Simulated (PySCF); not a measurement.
**Li2 (lithium dimer): levels of theory compared**

Aim: a comparison of 6 runs (B2PLYP/6-31G, B3LYP/6-31G, M06-2X/6-31G, r2SCAN/6-31G, wB97X-V/6-31G, UCCSD(T)/6-31G) of Li2 (lithium dimer). The job is set up through a Python script.

The results are computed with PySCF 2.14.0.

1 further run of the same task is left out (set aside as unsound or not needed).

## 1. The structure to begin with

The species is Li2 (2 atoms), meant as a singlet with charge 0. SMILES: `[Li][Li]`. The Li1–Li2 distance was set to 3.207 Å, away from the relaxed value.

Bond lengths: Li1–Li2 3.207 Å.

## 2. A single-point energy at B2PLYP/6-31G (run 1)

The input, geometry.xyz:

```xyz
2
Li2
Li     0.000000     0.000000    -0.534600
Li     0.000000     0.000000     2.672900
```

The input, job.py:

```python
from pyscf import gto, dft, mp

mol = gto.M(
    atom='geometry.xyz',
    verbose=4,
    spin=0,
    max_memory=1860,
    basis='6-31g',
)

calc0 = dft.RKS(mol)
calc0.xc = '0.53*HF + 0.47*B88, 0.73*LYP'
calc0.grids.level = 5
calc0.conv_tol = 1e-10
calc0.kernel()
if not calc0.converged:
    calc0 = calc0.newton().run(calc0.mo_coeff, calc0.mo_occ)

pt = mp.MP2(calc0).run()
energy = calc0.e_tot + 0.27 * pt.e_corr
print('PT2 part  %.8f' % (0.27 * pt.e_corr))
print('E = %.10f Eh' % energy)
```

On the command line:

```bash
$ OMP_NUM_THREADS=1 python job.py
```

Log:

```text
PySCF version 2.14.0

[... 64 lines left out ...]
converged SCF energy = -14.9554172025767
[... 1 line left out ...]
******** <class 'pyscf.mp.mp2.RMP2'> ********
nocc = 3, nmo = 18
E(RMP2) = -14.9796363772999  E_corr = -0.0242191747231957
E(SCS-RMP2) = -14.9844185921811  E_corr = -0.029001389604427
E_corr(same-spin) = -7.11000731628155e-05
E_corr(oppo-spin) = -0.0241480746500329
PT2 part  -0.00653918
E = -14.9619563798 Eh
```

Run time: 1.4 s. Hardware: 1 thread of Arm Neoverse V1, shared host; peak memory 0.16 GiB.

## 3. The energy at B3LYP/6-31G (run 2)

The input, job.py:

```python
from pyscf import gto, dft

mol = gto.M(
    atom='''
Li     0.000000     0.000000    -1.010248
Li     0.000000     0.000000     5.051049
''',
    unit='bohr',
    basis='6-31g',
    verbose=3,
    charge=0,
    max_memory=1860,
    spin=0,
)

mf = dft.RKS(mol, xc='b3lyp')
mf.grids.level = 5
mf.conv_tol = 1e-10
mf.kernel()
if not mf.converged:
    mf = mf.newton().run(mf.mo_coeff, mf.mo_occ)

e_tot = mf.e_tot
print(f'total energy: {e_tot:.8f} hartree')
```

On the command line:

```bash
$ OMP_NUM_THREADS=1 python job.py
```

Log:

```text
converged SCF energy = -15.0093908827651
total energy: -15.00939088 hartree
```

Wall time 1.4 s (1 thread of Arm Neoverse V1, shared host); peak memory 0.16 GiB.

Runs 3 to 5 aren't shown in full; the table further down has their settings and results.

## 4. The energy at UCCSD(T)/6-31G (run 6)

The input, job.py:

```python
from pyscf import gto, cc

system = gto.M(
    atom='Li 0.000000 0.000000 -0.534600; Li 0.000000 0.000000 2.672900',
    basis='6-31g',
    max_memory=1860,
    verbose=3,
    charge=0,
    spin=0,
)

mf = system.UHF()
mf.conv_tol = 1e-10
mf.kernel()
if not mf.converged:
    mf = mf.newton().run(mf.mo_coeff, mf.mo_occ)
for _ in range(3):
    mo, _, stable, _ = mf.stability(return_status=True)
    if stable:
        break
    mf.kernel(mf.make_rdm1(mo, mf.mo_occ))

mycc = cc.CCSD(mf)
mycc.kernel()
e_t = mycc.ccsd_t()
etot = mycc.e_tot + e_t
print('E = %.10f Eh' % etot)
```

On the command line:

```bash
$ OMP_NUM_THREADS=1 python job.py
```

Log:

```text
converged SCF energy = -14.8630189559818  <S^2> = 4.4581228e-11  2S+1 = 1
<class 'pyscf.scf.uhf.UHF'> wavefunction has an internal instability
converged SCF energy = -14.8684951799883  <S^2> = 0.57011657  2S+1 = 1.8112058
<class 'pyscf.scf.uhf.UHF'> wavefunction is stable in the internal stability analysis
E(UCCSD) = -14.89012791548627  E_corr = -0.02163273549792809
UCCSD(T) correction = -5.33229599140834e-05
E = -14.8901812384 Eh
```

Wall time 1.1 s (1 thread of Arm Neoverse V1, shared host); peak memory 0.12 GiB.

## 5. All runs side by side

```
run           level  frozen core orbitals  nlc grid  energy (Eh)  dipole moment (D) of the reference  HOMO energy (eV)  LUMO energy (eV)  wall time
  1    B2PLYP/6-31G                     0         –   -14.961956                                0.00             -3.91             -0.77      1.4 s
  2     B3LYP/6-31G                     –         –   -15.009391                                0.00             -3.48             -1.58      1.4 s
  3    M06-2X/6-31G                     –         –   -14.991669                                0.00             -4.03             -0.88      1.6 s
  4    r2SCAN/6-31G                     –         –   -14.979907                                0.00             -3.06             -1.73      1.9 s
  5   wB97X-V/6-31G                     –         1   -14.981153                                0.00             -5.02             -0.10      4.5 s
  6  UCCSD(T)/6-31G                     0         –   -14.890181                                0.00             -5.17              0.54      1.1 s
```

## 6. Results

| quantity | value |
| --- | --- |
| run 6: total energy | -14.89018 Eh |
| run 6: dipole moment (Hartree–Fock density) | 0.00 D |
| run 6: HOMO energy (Hartree–Fock orbitals) | -5.17 eV |
| run 6: LUMO energy (Hartree–Fock orbitals) | 0.54 eV |
| run 6: HOMO–LUMO gap (Hartree–Fock orbitals) | 5.72 eV |
| run 6: correlation energy | -21.7 mEh |
| run 6: (T) correction | -0.05 mEh |
| run 6: ⟨S²⟩ of the reference determinant | 0.570 |
| run 6: T1 diagnostic | 0.142 |

**Reading.** Over runs 1, 2, 3, 4, 5 the HOMO–LUMO gap runs from 1.33 eV (r2SCAN/6-31G) to 4.92 eV (wB97X-V/6-31G). Totals of different functionals can't be ranked against each other. Spin contamination of the reference: run 6 ⟨S²⟩ = 0.57. All runs together took 12 s, the longest 4.5 s.
